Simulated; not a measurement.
Input for the program: R-CCSD(T)/aug-cc-pV(D+d)Z on Cl2H2 (a complex). Files ending in .json are basis or fitting sets from the Basis Set Exchange.

Input:
```yaml
crystal:
  periodic: [false, false, false]
  atoms:
    - {symbol: Cl, position_ang: [-0.16304302, 0.37938654, -0.10163354]}
    - {symbol: H, position_ang: [0.96354067, -0.22873307, -0.19614664]}
    - {symbol: Cl, position_ang: [0.37861971, 0.13707633, 3.59988699]}
    - {symbol: H, position_ang: [0.00556991, 0.32240905, 2.38102739]}
basis:
  gaussian:
    orbitals: aug-cc-pV_D+d_Z.json
magnetization: {spin_polarized: false}
correlation: {method: ccsd_t, electrons: outside_noble_gas}
scf: {lower_state_search: off}
```

Output:

```
WARN dft: RAYON_NUM_THREADS=1 ignored (pool sized by the plan → 1); use --threads N
Functional definition: HF
these checks for a lower state are left out or cut short: stability, starts, cluster_reference, orbital_swaps, neighbouring_geometries, increment
integrals: 0.07 GiB planned
774 factors; integrals over basis functions are off by at most 3.0e-4 eV
mean field: 0.18 GiB planned
mean field evaluation 1: about -25038.8710 eV, gradient 1.4e1 eV
mean field evaluation 2: about -25038.8720 eV, gradient 1.4e1 eV
mean field evaluation 4: about -25039.6251 eV, gradient 1.5e0 eV
mean field evaluation 8: about -25039.6399 eV, gradient 8.3e-2 eV
mean field -25039.63998532 eV, -920.1897969830 hartree, gradient 8.6e-6 eV, S^2 0.000000; 0 other end points of the search recorded, 0 dependent functions left out
10 core orbitals not correlated
reference -25039.63998532 eV, -920.1897969830 hartree; 8, 8 occupied and 64, 64 virtual orbitals, 774 factors
second order -8.93802814 eV of doubles, -0.00000000 eV of singles
coupled cluster: 0.19 GiB planned
cycle   1  -9.67366424 eV  change   -7.4e-1 eV  update   5.4e-2
cycle   2  -9.87981901 eV  change   -2.1e-1 eV  update   1.7e-2
cycle   3  -9.89822081 eV  change   -1.8e-2 eV  update   4.3e-3
cycle   4  -9.89770774 eV  change    5.1e-4 eV  update   9.5e-4
cycle   5  -9.89728156 eV  change    4.3e-4 eV  update   2.1e-4
cycle   6  -9.89721006 eV  change    7.1e-5 eV  update   6.3e-5
cycle   7  -9.89721555 eV  change   -5.5e-6 eV  update   1.9e-5
perturbative correction -0.25268148 eV, -0.0092858731 hartree
Total energy: -25049.78988235 eV, -920.5627988190 hartree
Checks for a lower state left out: stability, starts, cluster_reference, orbital_swaps, neighbouring_geometries, increment
```

The run converged.

Cost: around 3 core-seconds (rough).
